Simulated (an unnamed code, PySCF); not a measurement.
System: dichloro-bis(ethenyl)silane, C$_{4}$H$_{6}$Cl$_{2}$Si (charge 0, singlet). 
Geometry from a B3LYP-D3(BJ)/def2-TZVP (unnamed code) optimisation:
```
Si
C 1 1.8487
C 2 1.3311 1 124.02
H 3 1.0838 2 122.08 1 0.88
H 3 1.0846 4 116.06 2 179.64
H 2 1.0867 3 118.84 4 179.60
C 1 1.8491 2 114.82 6 154.30
C 7 1.3312 1 123.93 2 -30.49
H 8 1.0839 7 122.10 1 0.82
H 8 1.0846 9 116.02 7 179.59
H 7 1.0866 8 118.84 9 179.54
Cl 1 2.0667 2 109.74 6 -84.29
Cl 1 2.0668 2 107.61 6 31.68
```


Wanted: enthalpy of formation at 298 K (from the atomisation energy, B3LYP-D3(BJ)/def2-TZVP harmonic zero-point and thermal terms from PySCF, and the atoms' enthalpies of formation in the G2/97 table, which holds older values for B and Si; no spin-orbit terms, and no core term in the frozen-core levels), in eV. Cores are frozen in the correlated levels unless marked. Open shells are spin-unrestricted. No spin-orbit coupling. Non-relativistic. The coupled-cluster limit lacks core correlation, which all-electron functionals hold. CBS marks a two-point X^-3 extrapolation of the correlation energy; Hartree-Fock from the larger set.

| level | program | enthalpy of formation at 298 K (eV) |
|---|---|---|
| HF/aug-cc-pV(T+d)Z | unnamed code | 11.45 |

What does CCSD(T)/CBS(cc-pV(T+d)Z,cc-pV(Q+d)Z) (unnamed code) give?

-2.31 eV, so HF/aug-cc-pV(T+d)Z differs from it by 13.76 eV.
